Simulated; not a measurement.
**One shape, several levels: BH2Cl− (SMILES [BH2-]Cl)**

Wanted: a comparison of 6 runs (U-r2SCAN0/STO-3G, U-revPBE/STO-3G, USVWN5/STO-3G, UCCSDT(Q)/STO-3G, UCCSDTQ/STO-3G, UCCSD/STO-3G) of BH2Cl−. 

The calculation is run with an electronic-structure code.

**1. The structure to begin with**

BH2Cl− has 4 atoms, charge -1, and is taken as a doublet. As SMILES, `[BH2-]Cl`. The H4–B1 distance was set to 1.818 Å, away from the relaxed value. At this shape a bond of the SMILES string is far longer than usual.

Bond lengths: B1–Cl2 1.923 Å, B1–H3 1.212 Å. Angles: Cl2–B1–H3 107.8°. A long bond or contact: B1–H4 1.818 Å.

**2. A single-point energy at U-r2SCAN0/STO-3G (run 1)**

The input, input.yaml:

```yaml
crystal:
  periodic: [false, false, false]
  atoms:
    - {symbol: B, position_ang: [0.067621, -0.733734, -0.099848]}
    - {symbol: Cl, position_ang: [1.530521, -0.477054, 1.122172]}
    - {symbol: H, position_ang: [-0.823609, -1.291964, 0.502052]}
    - {symbol: H, position_ang: [-0.353460, 0.884500, -0.812110]}
basis:
  gaussian:
    orbitals: STO-3G
total_charge: -1
magnetization:
  spin_polarized: true
  initial_magnetization: 1
hamiltonian:
  xc: {name: r2SCAN0}
accuracy: high
```

Started as:

```bash
dft run input.yaml --threads 1 --pin off --max-ram 2610MiB --events-out events.jsonl --progress --plain --runs-dir runs
```

Output:

```text
Warning: RAYON_NUM_THREADS=1 ignored (pool sized by the plan → 1); use --threads N
Functional definition: r2SCAN0
  name "r2SCAN0"
  parameter a = 0.25
  parameter k0 = 0.174
  parameter k1 = 0.065
  parameter a1 = 4.9479
  exchange = (1 - a)*r2scan_x(k0 = k0, k1 = k1, a1 = a1) + a*exact_x
  correlation = r2scan_c
259 factors; integrals over basis functions are off by at most 2.4e-8 eV
mean field evaluation 1: about -13079.2950 eV, gradient 9.8e0 eV
mean field evaluation 2: about -13079.7218 eV, gradient 1.1e1 eV
mean field evaluation 4: about -13080.8418 eV, gradient 3.7e-1 eV
mean field evaluation 8: about -13080.8134 eV, gradient 5.9e-2 eV
mean field evaluation 16: about -13080.8137 eV, gradient 6.3e-6 eV
mean field -13080.81374210 eV, -480.7110385282 hartree, gradient 5.7e-8 eV, S^2 0.754828; 0 other end points of the search recorded, 0 dependent functions left out
reference -13080.81374264 eV, -480.7110385482 hartree; 13, 12 occupied and 3, 4 virtual orbitals, 259 factors
Total energy: -13080.81374264 eV, -480.7110385482 hartree
```

Run time: 3.9 s. Hardware: 1 thread of Arm Neoverse V1, shared host; peak memory 0.19 GiB.

**3. A single-point energy at U-revPBE/STO-3G (run 2)**

The input, molecule.yaml:

```yaml
crystal:
  periodic: [false, false, false]
  atoms:
    - {symbol: B, position_ang: [0.067621, -0.733734, -0.099848]}
    - {symbol: Cl, position_ang: [1.530521, -0.477054, 1.122172]}
    - {symbol: H, position_ang: [-0.823609, -1.291964, 0.502052]}
    - {symbol: H, position_ang: [-0.353460, 0.884500, -0.812110]}
basis:
  gaussian:
    orbitals: STO-3G
total_charge: -1
magnetization:
  spin_polarized: true
  initial_magnetization: 1
hamiltonian:
  xc: {name: revPBE}
accuracy: high
```

Started as:

```bash
dft run molecule.yaml --threads 1 --pin off --max-ram 2610MiB --events-out events.jsonl --progress --plain --runs-dir runs
```

Output:

```text
Warning: RAYON_NUM_THREADS=1 ignored (pool sized by the plan → 1); use --threads N
Functional definition: revPBE
  name "revPBE"
  parameter kappa = 1.245
  parameter beta = 0.06672455060314922
  exchange = pbe_x(kappa = kappa, mu = beta*pi^2/3)
  correlation = pbe_c(beta = beta)
259 factors; integrals over basis functions are off by at most 2.4e-8 eV
mean field evaluation 1: about -13077.3693 eV, gradient 1.0e1 eV
mean field evaluation 2: about -13075.1729 eV, gradient 1.9e1 eV
mean field evaluation 4: about -13078.9117 eV, gradient 4.2e-1 eV
mean field evaluation 8: about -13078.8533 eV, gradient 1.1e-2 eV
mean field evaluation 16: about -13078.8533 eV, gradient 1.0e-6 eV
mean field -13078.85328486 eV, -480.6389930533 hartree, gradient 5.6e-8 eV, S^2 0.752921; 0 other end points of the search recorded, 0 dependent functions left out
reference -13078.85328686 eV, -480.6389931271 hartree; 13, 12 occupied and 3, 4 virtual orbitals, 259 factors
Total energy: -13078.85328686 eV, -480.6389931271 hartree
```

It took 1.3 s on 1 thread of Arm Neoverse V1, shared host; peak memory 0.11 GiB.

Runs 3 to 5 aren't shown in full; the table further down has their settings and results.

**4. The energy at UCCSD/STO-3G (run 6)**

The input, in.yaml:

```yaml
crystal:
  periodic: [false, false, false]
  atoms:
    - symbol: B
      position_ang: [0.067621, -0.733734, -0.099848]
    - symbol: Cl
      position_ang: [1.530521, -0.477054, 1.122172]
    - symbol: H
      position_ang: [-0.823609, -1.291964, 0.502052]
    - symbol: H
      position_ang: [-0.353460, 0.884500, -0.812110]
basis:
  gaussian: {orbitals: STO-3G}
total_charge: -1
magnetization: {spin_polarized: true, initial_magnetization: 1}
correlation: {method: ccsd, frozen_orbitals: {B: 1, Cl: 5, H: 0}}
accuracy: high
scf: {omitted_lower_state_checks: [cluster_reference, increment]}
```

Started as:

```bash
dft run in.yaml --threads 1 --pin off --max-ram 2610MiB --events-out events.jsonl --progress --plain --runs-dir runs
```

Output:

```text
Warning: RAYON_NUM_THREADS=1 ignored (pool sized by the plan → 1); use --threads N
[... 13 lines left out ...]
6 core orbitals not correlated: weight in the atoms' cores, before any rotation towards them, 1.000 or more for the frozen orbitals, at most 0.000 for the correlated occupied ones
[... 25 lines left out ...]
Total energy: -13060.03478515 eV, -479.9474259447 hartree
Checks for a lower state left out: cluster_reference, increment
```

Run time: 0.18 s. Hardware: 1 thread of Arm Neoverse V1, shared host.

**5. The series**

```csv
run,level,frozen core orbitals,energy (Eh),⟨S²⟩,wall time
1,U-r2SCAN0/STO-3G,–,-480.711039,0.755,3.9 s
2,U-revPBE/STO-3G,–,-480.638993,0.753,1.3 s
3,USVWN5/STO-3G,–,-478.870235,0.754,0.78 s
4,UCCSDT(Q)/STO-3G,6,-479.948600,0.846,0.62 s
5,UCCSDTQ/STO-3G,6,-479.948552,0.846,25 s
6,UCCSD/STO-3G,6,-479.947426,0.846,0.18 s
```

**6. What came out**

| quantity | value |
| --- | --- |
| run 6: total energy | -479.94743 Eh |
| run 6: correlation energy (6 core orbitals frozen) | -68.6 mEh |
| run 6: ⟨S²⟩ of the reference determinant | 0.846 |
| run 6: T1 diagnostic | 0.030 |

In words: Totals of different functionals can't be ranked against each other. In runs 1, 2, 3, 4, 5, 6 the basis is minimal, so the values are rough. All runs together took 32 s, the longest 25 s.
